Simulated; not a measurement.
Program: an electronic-structure code.

Input file:

```yaml
crystal:
  periodic: [false, false, false]
  atoms:
    - { symbol: C, position_ang: [-0.791667, 0.542601, -0.905815] }
    - { symbol: Al, position_ang: [-0.181702, 0.043161, 0.729665] }
    - { symbol: S, position_ang: [1.751502, -1.117792, 1.105647] }
    - { symbol: H, position_ang: [-1.73013, 1.101052, -1.043998] }
    - { symbol: H, position_ang: [-0.294395, 0.336742, -1.86547] }
    - { symbol: H, position_ang: [-0.838416, 0.300823, 2.179224] }
    - { symbol: H, position_ang: [2.084806, -1.206586, -0.199262] }
total_charge: -1
basis:
  gaussian: { orbitals: def2-SVP }
hamiltonian:
  xc: cam_b3lyp
  dispersion: d4
neb:
  order_check: false
  images: 5
  f_tol: 0.05
  max_iterations: 8
  initial_path: linear
  final_atoms:
    - { symbol: C, position_ang: [-0.7943305, 0.54227547, -0.90684642] }
    - { symbol: Al, position_ang: [-0.18006868, 0.04232666, 0.7269254] }
    - { symbol: S, position_ang: [1.74721796, -1.12666193, 1.10635098] }
    - { symbol: H, position_ang: [-0.30500534, 0.33236806, -1.8695909] }
    - { symbol: H, position_ang: [-1.72823061, 1.1099458, -1.03889125] }
    - { symbol: H, position_ang: [-0.83280447, 0.30677624, 2.17770465] }
    - { symbol: H, position_ang: [2.09321965, -1.20702931, -0.19566145] }
  spring: -5.0
```

Run as:

```bash
$ dft run input.yaml --threads 2 --pin off --max-ram 3072MiB --backend cpu --events-out ev --progress --plain --runs-dir out
```

Q: What does the program answer?

A: The input was rejected before any iteration.

```
Error: invalid value for `neb.spring`: must be finite and > 0; got -5 eV/Å²
```

The CAM-B3LYP-D4/def2-SVP path search behind this (7 atoms in its input) lasted 0.04 s of wall time on 2 threads of AMD EPYC 7R13 (Zen 3). The host was shared, so the time is rough. The program was a development build.
